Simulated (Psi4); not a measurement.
# C2HFN− (SMILES N#C[CH-]F): r2SCAN/6-311+G(d,p) (sweep point 3)

What is the vertical singlet–triplet gap of C2HFN− at r2SCAN/6-311+G** (sweep point 3)? 

The results are computed with Psi4 1.11.

4 further runs of the same task are left out: 4 set aside as unsound or not needed.

## 1. The molecule

The species is C2HFN− (5 atoms), meant as a singlet with charge -1. As SMILES, `N#C[CH-]F`. Geometry: relaxed at GFN2-xTB.

Bond lengths: N1–C2 1.174 Å, C2–C3 1.362 Å, C3–F4 1.446 Å, C3–H5 1.095 Å. Angles: N1–C2–C3 167.9°, C2–C3–F4 116.1°, C2–C3–H5 117.5°, F4–C3–H5 107.4°.

## 2. A single-point energy at r2SCAN/6-311+G(d,p) (sweep point 3)

Contents of calc.dat:

```
memory 1.6 GB

molecule system {
  -1 1
  N     -1.23514389    -2.06590529     2.92387875
  C     -0.50442459    -0.88554456     1.19332425
  C      0.62986461     0.74944648    -0.43879441
  F     -1.04159814     2.19177995    -2.04751826
  H      2.15130201     0.01024232    -1.63089034
  units bohr
  symmetry c1
}

set {
  basis                6-311+G**
  reference            rks
  puream               true
  scf_type             pk
  dft_radial_points    99
  dft_spherical_points 590
  d_convergence        0.0001
  e_convergence        0.0001
}

e_tot, wfn = energy("r2scan", return_wfn=True)
```

The run is started by

```console
$ psi4 -i calc.dat -o calc.out -n 1
```

calc.out:

```text
Psi4 1.11 release

   => Loading Basis Set <=

    Name: 6-311+G**
    Role: ORBITAL
    Keyword: BASIS

         ---------------------------------------------------------
                                   SCF
                              RKS Reference
                        1 Threads,   1525 MiB Core
         ---------------------------------------------------------

  ==> Geometry <==

    Molecular point group: c1
    Full point group: C1

    Geometry (in Bohr), charge = -1, multiplicity = 1:

       Center              X                  Y                   Z               Mass
    ------------   -----------------  -----------------  -----------------  -----------------
         N           -0.659182877357    -2.257054632573     2.760897663489    14.003074004430
         C            0.071536422643    -1.076693902573     1.030343163489    12.000000000000
         C            1.205825622643     0.558297137427    -0.601775496511    12.000000000000
         F           -0.465637127357     2.000630607427    -2.210499346511    18.998403162730
         H            2.727263022643    -0.180907022573    -1.793871426511     1.007825032230

  Running in c1 symmetry.

  Rotational constants: A =      1.66300  B =      0.15618  C =      0.14378 [cm^-1]
  Rotational constants: A =  49855.61449  B =   4682.04940  C =   4310.52367 [MHz]
  Nuclear repulsion =   90.997173911360036

  Charge       = -1
  Multiplicity = 1
  Electrons    = 30
  Nalpha       = 15
  Nbeta        = 15

  ==> Algorithm <==

  SCF Algorithm Type is PK.
  DIIS enabled.
  MOM disabled.
  Fractional occupation disabled.
  Guess Type is SAD.
  Energy threshold   = 1.00e-04
  Density threshold  = 1.00e-04
  Integral threshold = 1.00e-12

  ==> Primary Basis <==

  Basis Set: 6-311+G**
    Blend: 6-311+G**
    Number of shells: 44
    Number of basis functions: 94
    Number of Cartesian functions: 98
    Spherical Harmonics?: true
    Max angular momentum: 2

  ==> DFT Potential <==

   => LibXC <=

    Version 7.1.2

   => Composite Functional: R2SCAN <=

    r2SCAN Meta-GGA XC Functional  (0.1021/acs.jpclett.0c02405)

    Deriv               =              1
    GGA                 =           TRUE
    Meta                =           TRUE

    Exchange Hybrid     =          FALSE
    MP2 Hybrid          =          FALSE

   => Exchange Functionals <=

    1.0000   XC_MGGA_X_R2SCAN

   => Correlation Functionals <=

    1.0000   XC_MGGA_C_R2SCAN

   => LibXC Density Thresholds  <==

    XC_MGGA_C_R2SCAN:  1.00E-15
    XC_MGGA_X_R2SCAN:  1.00E-11

   => Molecular Quadrature <=

    Radial Scheme          =       TREUTLER
    Pruning Scheme         =           NONE
    Nuclear Scheme         =       TREUTLER

    Blocking Scheme        =         OCTREE
    BS radius alpha        =              1
    Pruning alpha          =              1
    Radial Points          =             99
    Spherical Points       =            590
    Total Points           =         284170
    Total Blocks           =           2117
    Max Points             =            256
    Max Functions          =             92
    Weights Tolerance      =       1.00E-15

  ==> Integral Setup <==

  Using in-core PK algorithm.
   Calculation information:
      Number of atoms:                   5
      Number of AO shells:              44
      Number of primitives:             82
      Number of atomic orbitals:        98
      Number of basis functions:        94

      Integral cutoff                 1.00e-12
      Number of threads:                 1

  Performing in-core PK
  Using 19940690 doubles for integral storage.
  We computed 449338 shell quartets total.
  Whereas there are 490545 unique shell quartets.

  ==> DiskJK: Disk-Based J/K Matrices <==

    J tasked:                  Yes
    K tasked:                   No
    wK tasked:                  No
    Memory [MiB]:              595
    Schwarz Cutoff:          1E-12

  Cached 33.3% of DFT collocation blocks in 0.518 [GiB].

  Minimum eigenvalue in the overlap matrix is 4.6578286053E-05.
  Reciprocal condition number of the overlap matrix is 6.4618915926E-06.
    Using symmetric orthogonalization.

  ==> Pre-Iterations <==

  SCF Guess: Superposition of Atomic Densities via on-the-fly atomic UHF (no occupation information).

   -------------------------
    Irrep   Nso     Nmo
   -------------------------
     A         94      94
   -------------------------
    Total      94      94
   -------------------------

  ==> Iterations <==

                        Total Energy        Delta E     RMS |[F,P]|

   @RKS iter SAD:  -230.57850520474705   -2.30579e+02   0.00000e+00
   @RKS iter   1:  -230.97007369332923   -3.91568e-01   8.69555e-03 DIIS/ADIIS
   @RKS iter   2:  -229.47051228874693    1.49956e+00   1.59687e-02 DIIS/ADIIS
   @RKS iter   3:  -231.25833088774397   -1.78782e+00   3.76836e-03 DIIS/ADIIS
   @RKS iter   4:  -231.24416364838385    1.41672e-02   4.38384e-03 DIIS/ADIIS
   @RKS iter   5:  -231.32391838612372   -7.97547e-02   7.77082e-04 DIIS/ADIIS
   @RKS iter   6:  -231.32539536505368   -1.47698e-03   4.53900e-04 DIIS/ADIIS
   @RKS iter   7:  -231.32595617939700   -5.60814e-04   5.43508e-05 DIIS
   @RKS iter   8:  -231.32596970462617   -1.35252e-05   1.08721e-05 DIIS
  Energy and wave function converged.

  ==> Post-Iterations <==

   Electrons on quadrature grid:
      Ntotal   =   29.9999998098 ; deviation = -1.902e-07

    Orbital Energies [Eh]
    ---------------------

    Doubly Occupied:

       1A    -24.267729     2A    -13.927755     3A     -9.870885
       4A     -9.850359     5A     -0.934251     6A     -0.648123
       7A     -0.477714     8A     -0.285570     9A     -0.248227
      10A     -0.185516    11A     -0.140997    12A     -0.121526
      13A     -0.105267    14A     -0.099408    15A      0.045440

    Virtual:

      16A      0.155834    17A      0.175421    18A      0.194692
      19A      0.213392    20A      0.225170    21A      0.241727
      22A      0.246916    23A      0.260803    24A      0.279454
      25A      0.308504    26A      0.346820    27A      0.370733
      28A      0.382766    29A      0.401256    30A      0.415184
      31A      0.425547    32A      0.438518    33A      0.472339
      34A      0.515277    35A      0.531625    36A      0.555776
      37A      0.666221    38A      0.721146    39A      0.755909
      40A      0.795760    41A      0.809350    42A      0.859919
      43A      0.893709    44A      1.003093    45A      1.006656
      46A      1.079451    47A      1.109441    48A      1.129498
      49A      1.255086    50A      1.339689    51A      1.363946
      52A      1.473400    53A      1.486820    54A      1.545804
      55A      1.571241    56A      1.623720    57A      1.655245
      58A      1.716925    59A      1.755348    60A      1.919134
      61A      2.062898    62A      2.111301    63A      2.121872
      64A      2.171839    65A      2.308266    66A      2.318016
      67A      2.364988    68A      2.676338    69A      2.806528
      70A      2.847861    71A      2.950786    72A      3.035964
      73A      3.123793    74A      3.137144    75A      3.171868
      76A      3.298092    77A      3.373796    78A      3.568862
      79A      3.951813    80A      4.018394    81A      4.047081
      82A      4.156452    83A      4.245330    84A      4.299993
      85A      4.309008    86A      4.829468    87A      4.989326
      88A      6.572410    89A      6.612287    90A      6.773811
      91A     23.914304    92A     24.792491    93A     36.083806
      94A     67.109103

    Final Occupation by Irrep:
              A
    DOCC [    15 ]
    NA   [    15 ]
    NB   [    15 ]

  @RKS Final Energy:  -231.32596970462617

   => Energetics <=

    Nuclear Repulsion Energy =             90.9971739113600364
    One-Electron Energy =                -503.8034748069771354
    Two-Electron Energy =                 210.1150930601718017
    DFT Exchange-Correlation Energy =     -28.6347618691808883
    Empirical Dispersion Energy =           0.0000000000000000
    VV10 Nonlocal Energy =                  0.0000000000000000
    Total Energy =                       -231.3259697046261749

Computation Completed

Properties will be evaluated at   0.000000,   0.000000,   0.000000 [a0]

Properties computed using the SCF density matrix

 Multipole Moments:

 ------------------------------------------------------------------------------------
     Multipole            Electronic (a.u.)      Nuclear  (a.u.)        Total (a.u.)
 ------------------------------------------------------------------------------------

 L = 1.  Multiply by 2.5417464519 to convert [e a0] to [Debye]
 Dipole X            :         -1.4527071            1.5864210            0.1337139
 Dipole Y            :          1.3550852           -1.0849946            0.2700906
 Dipole Z            :         -1.2509683            0.2093241           -1.0416442
 Magnitude           :                                                    1.0843667

 ------------------------------------------------------------------------------------

	total time  =         13 seconds =       0.22 minutes

    Psi4 run time: 0:00:13.18
```

Run time: 14 s. Hardware: 1 thread of Intel Xeon 6975P-C (Granite Rapids), shared host; peak memory 0.89 GiB.

(Continued in part 2 of 2.)
